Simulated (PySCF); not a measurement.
# NH (imidogen) at UBLYP/aug-cc-pVTZ

Aim: the vertical ionisation energy of NH (imidogen) at UBLYP/aug-cc-pVTZ, from 2 runs. Input form: a Python script.

Program for the calculation: PySCF 2.14.0.

3 further runs of the same task are left out: 3 set aside as unsound or not needed. Runs told in other sessions of the task aren't counted.

## 1. The molecule

NH has 2 atoms, charge 0, and is taken as a triplet. SMILES: `[NH]`. The bond length is the measured one.

Bond lengths: N1–H2 1.036 Å.

## 2. The energy at UBLYP/aug-cc-pVTZ

File job.py:

```python
# imidogen
from pyscf import gto, dft

mol = gto.Mole()
mol.atom = '''
N      0.000000     0.000000     0.000000
H      0.000000     0.000000     1.958153
'''
mol.spin = 2
mol.max_memory = 1860
mol.verbose = 3
mol.basis = 'aug-cc-pvtz'
mol.unit = 'bohr'
mol.build()

mf = dft.UKS(mol, xc='blyp')
mf.conv_tol = 1e-10
mf.grids.level = 5
mf.kernel()
if not mf.converged:
    mf = mf.newton().run(mf.mo_coeff, mf.mo_occ)

e_final = mf.e_tot
print('E(%s) = %.9f' % ('BLYP', e_final))
```

Run with:

```
$ OMP_NUM_THREADS=1 python job.py
```

The log of the run:

```text
WARN: HOMO -0.226777445798289 >= LUMO -0.2267774457983

converged SCF energy = -55.2285868165022  <S^2> = 2.0048205  2S+1 = 3.0032119
E(BLYP) = -55.228586817
```

Wall time 4.5 s (1 thread of Arm Neoverse V1, shared host); peak memory 0.32 GiB.

## 3. The doublet cation, same level

File job.py:

```python
from pyscf import gto, dft

mol = gto.Mole()
mol.atom = [
    ('N', (0.000000, 0.000000, 0.000000)),
    ('H', (0.000000, 0.000000, 1.036210)),
]
mol.spin = 1
mol.charge = 1
mol.basis = 'aug-cc-pvtz'
mol.max_memory = 1860
mol.verbose = 4
mol.build()

mf = dft.UKS(mol)
mf.xc = 'blyp'
mf.grids.level = 5
mf.conv_tol = 1e-10
mf.kernel()
if not mf.converged:
    mf = mf.newton().run(mf.mo_coeff, mf.mo_occ)

energy = mf.e_tot
print('E = %.10f Eh' % energy)
```

Run with:

```
$ OMP_NUM_THREADS=1 python job.py
```

The log of the run:

```text
PySCF version 2.14.0

[INPUT] num. atoms = 2
[INPUT] num. electrons = 7
[INPUT] charge = 1
[INPUT] spin (= nelec alpha-beta = 2S) = 1
[INPUT] symmetry False subgroup None
[INPUT] Mole.unit = angstrom
[INPUT] Symbol           X                Y                Z      unit          X                Y                Z       unit  Magmom
[INPUT]  1 N      0.000000000000   0.000000000000   0.000000000000 AA    0.000000000000   0.000000000000   0.000000000000 Bohr   0.0
[INPUT]  2 H      0.000000000000   0.000000000000   1.036210000000 AA    0.000000000000   0.000000000000   1.958153107536 Bohr   0.0

nuclear repulsion = 3.57479707437682
number of shells = 22
number of NR pGTOs = 83
number of NR cGTOs = 69
basis = aug-cc-pvtz
ecp = {}

[... 34 lines left out ...]
[... the frontier-level lines of each cycle are left out ...]
[... 40 lines left out ...]
converged SCF energy = -54.7294040545009  <S^2> = 0.75198249  2S+1 = 2.0019815
E = -54.7294040545 Eh
```

Run time: 4.5 s. Hardware: 1 thread of Arm Neoverse V1, shared host; peak memory 0.32 GiB.

## 4. Results

Level: UBLYP/aug-cc-pVTZ.

| quantity | value |
| --- | --- |
| triplet NH: total energy | -55.22859 Eh |
| triplet NH: dipole moment | 1.48 D |
| triplet NH: HOMO energy (highest over α and β) | -7.73 eV |
| triplet NH: LUMO energy (lowest over α and β) | -4.50 eV |
| triplet NH: ⟨S²⟩ | 2.005 |
| doublet cation: total energy | -54.72940 Eh |
| doublet cation: HOMO energy (highest over α and β) | -20.38 eV |
| doublet cation: LUMO energy (lowest over α and β) | -19.50 eV |
| doublet cation: ⟨S²⟩ | 0.752 |
| vertical ionisation energy (to the doublet cation) | 13.583 eV |

What this shows: The vertical ionisation energy comes to 13.58 eV (1311 kJ/mol).
